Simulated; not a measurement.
Geometry (Å), basis def2-TZVP:
```xyz
8

C      0.00340    -0.00639    -1.24206
Si    -0.00174     0.00326     0.63400
H      0.01184    -1.02822    -1.62564
H     -0.88243     0.49513    -1.63592
H      0.88399     0.50792    -1.63115
H     -0.01320     1.39426     1.14919
H     -1.20048    -0.69692     1.15669
H      1.20418    -0.67951     1.16319
```

Output of a run of the program:

```
Functional definition: HF
integrals: 0.02 GiB planned
805 factors; their error is unknown
mean field: 0.17 GiB planned
mean field evaluation 1: about -8986.5317 eV, gradient 2.4e1 eV
mean field evaluation 2: about -8988.0299 eV, gradient 9.5e0 eV
mean field evaluation 4: about -8988.3018 eV, gradient 2.5e-1 eV
mean field evaluation 8: about -8988.4642 eV, gradient 3.3e-1 eV
mean field -8988.46429604 eV, -330.3199702796 hartree, gradient 2.3e-5 eV, S^2 0.000000; 0 other end points of the search recorded, 0 dependent functions left out
the calculation of the forces begins
reference -8988.46429604 eV, -330.3199702796 hartree; 13, 13 occupied and 91, 91 virtual orbitals, 805 factors
relax step   1: F+E_penalty+E_count = -8988.46429604 eV  Δ(F+E_penalty+E_count) = +0.000e0 eV  max|allowed force component| = 2.410e-1 eV/Å  Δτ_max = 0.0000 Å  (30 SCF iters, accepted)
these checks for a lower state are left out or cut short: starts, cluster_reference, orbital_swaps, neighbouring_geometries, increment
integrals: 0.02 GiB planned
805 factors; their error is unknown
mean field: 0.17 GiB planned
mean field evaluation 16: about -8988.3043 eV, gradient 5.1e-1 eV
mean field -8988.46700085 eV, -330.3200696795 hartree, gradient 2.1e-5 eV, S^2 0.000000; 0 other end points of the search recorded, 0 dependent functions left out
the calculation of the forces begins
reference -8988.46700085 eV, -330.3200696795 hartree; 13, 13 occupied and 91, 91 virtual orbitals, 805 factors
relax step   2: F+E_penalty+E_count = -8988.46700085 eV  Δ(F+E_penalty+E_count) = -2.705e-3 eV  max|allowed force component| = 8.316e-2 eV/Å  Δτ_max = 0.0050 Å  (28 SCF iters, accepted)
these checks for a lower state are left out or cut short: starts, cluster_reference, orbital_swaps, neighbouring_geometries, increment
integrals: 0.02 GiB planned
805 factors; their error is unknown
mean field: 0.17 GiB planned
mean field -8988.46717118 eV, -330.3200759391 hartree, gradient 2.1e-5 eV, S^2 0.000000; 0 other end points of the search recorded, 0 dependent functions left out
the calculation of the forces begins
reference -8988.46717118 eV, -330.3200759391 hartree; 13, 13 occupied and 91, 91 virtual orbitals, 805 factors
relax step   3: F+E_penalty+E_count = -8988.46717118 eV  Δ(F+E_penalty+E_count) = -1.703e-4 eV  max|allowed force component| = 1.071e-2 eV/Å  Δτ_max = 0.0014 Å  (29 SCF iters, accepted)
these checks for a lower state are left out or cut short: starts, cluster_reference, orbital_swaps, neighbouring_geometries, increment
integrals: 0.02 GiB planned
805 factors; their error is unknown
mean field: 0.17 GiB planned
mean field evaluation 32: about -8988.4671 eV, gradient 3.3e-1 eV
mean field -8988.46717295 eV, -330.3200760042 hartree, gradient 2.1e-5 eV, S^2 0.000000; 0 other end points of the search recorded, 0 dependent functions left out
the calculation of the forces begins
reference -8988.46717295 eV, -330.3200760042 hartree; 13, 13 occupied and 91, 91 virtual orbitals, 805 factors
relax step   4: F+E_penalty+E_count = -8988.46717295 eV  Δ(F+E_penalty+E_count) = -1.771e-6 eV  max|allowed force component| = 2.892e-3 eV/Å  Δτ_max = 0.0002 Å  (29 SCF iters, accepted)
integrals: 0.02 GiB planned
805 factors; their error is unknown
mean field: 0.17 GiB planned
mean field -8988.46717295 eV, -330.3200760042 hartree, gradient 2.1e-5 eV, S^2 0.000000; 1 other end points of the search recorded, 0 dependent functions left out
the calculation of the forces begins
reference -8988.46717295 eV, -330.3200760042 hartree; 13, 13 occupied and 91, 91 virtual orbitals, 805 factors
Total energy: -8988.46717295 eV, -330.3200760042 hartree
Atom 0 at     0.003403    -0.006391    -1.242616 Å, force     0.000008    -0.000015    -0.002892 eV/Å
Atom 1 at    -0.001738     0.003265     0.634775 Å, force    -0.000005     0.000010     0.001852 eV/Å
Atom 2 at     0.011788    -1.022214    -1.623892 Å, force     0.000002    -0.000438     0.000268 eV/Å
Atom 3 at    -0.877218     0.492183    -1.634115 Å, force    -0.000383     0.000218     0.000264 eV/Å
Atom 4 at     0.878814     0.504896    -1.629371 Å, force     0.000378     0.000224     0.000266 eV/Å
Atom 5 at    -0.013164     1.390136     1.147359 Å, force    -0.000001     0.000154     0.000080 eV/Å
Atom 6 at    -1.196923    -0.694841     1.154840 Å, force    -0.000133    -0.000077     0.000081 eV/Å
Atom 7 at     1.200602    -0.677482     1.161316 Å, force     0.000133    -0.000075     0.000082 eV/Å
Dipole moment:     0.000411    -0.000772    -0.150135 e Å
```

Problem. Write an input that produces this run.

Solution. This is not unique; one that fits is 
Input:
```yaml
crystal:
  periodic: [false, false, false]
  atoms:
    - {symbol: C, position_ang: [0.00340141, -0.00638779, -1.24205632]}
    - {symbol: Si, position_ang: [-0.00173623, 0.00326060, 0.63399891]}
    - {symbol: H, position_ang: [0.01183572, -1.02821844, -1.62563804]}
    - {symbol: H, position_ang: [-0.88242631, 0.49513333, -1.63592148]}
    - {symbol: H, position_ang: [0.88398944, 0.50792232, -1.63114986]}
    - {symbol: H, position_ang: [-0.01319887, 1.39426270, 1.14918674]}
    - {symbol: H, position_ang: [-1.20047879, -0.69691575, 1.15669009]}
    - {symbol: H, position_ang: [1.20417751, -0.67950585, 1.16318579]}
basis:
  gaussian:
    orbitals: def2-TZVP
hamiltonian:
  xc: {name: HF}
relax: {f_tol: 0.003, max_steps: 100}
```
